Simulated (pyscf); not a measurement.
InH (SMILES [InH]) [singlet] + H₂S (SMILES S) → HS–InH₂ (SMILES [SH][InH2]), an insertion (singlet surface; H–S broken, In–S, H–In formed). Single points on ωB97X-D3(BJ)/def2-SVP structures (PySCF, gas phase). Correlated levels are frozen-core, on RHF or UHF. ΔMP2 is the change of the MP2 total energy from the triple- to the quadruple-zeta basis. Energies in eV from the separated reactants.

Small-basis levels: PySCF, no dispersion term, spherical d functions. 

Task: In single points BP86/6-31G*+LANL2DZ puts the saddle at 0.85 eV and the reaction energy at -1.13 eV. Should these be trusted to within a few kcal/mol? Compare with CCSD(T)/def2-TZVPP + ΔMP2(QZVPP).

Result: CCSD(T)/def2-TZVPP + ΔMP2(QZVPP) gives ΔE‡ = 1.10 eV and ΔE = -0.97 eV. BP86/6-31G*+LANL2DZ lies 0.25 eV under it in the barrier and 0.16 eV under it in the reaction energy, so on this step it does not hold to within 0.13 eV. CCSD(T)/def2-TZVPP + ΔMP2(QZVPP) has limits of its own. On the reactant side the descent ends in a bound adduct, 0.38 eV under the separated species and 1.45 eV under the saddle at ωB97X-D3(BJ)/def2-TZVP. The same reactants have a lower exit, to HS–In [singlet] + H₂ (barrier +0.12 eV at ωB97M-D3(BJ), against +1.26 eV here). One saddle was located; it need not be the lowest between these sides. The CCSD(T) − MP2 part came from the unnamed code, without density fitting, on the same reference. The frozen core leaves the outer d or s,p core shells of the metals and heavy elements correlated in the MP2 and CC values, and def2-TZVPP describes them poorly, which can shift differences by a few kcal/mol. Elements past Kr carry the def2 core potentials, without spin-orbit coupling.
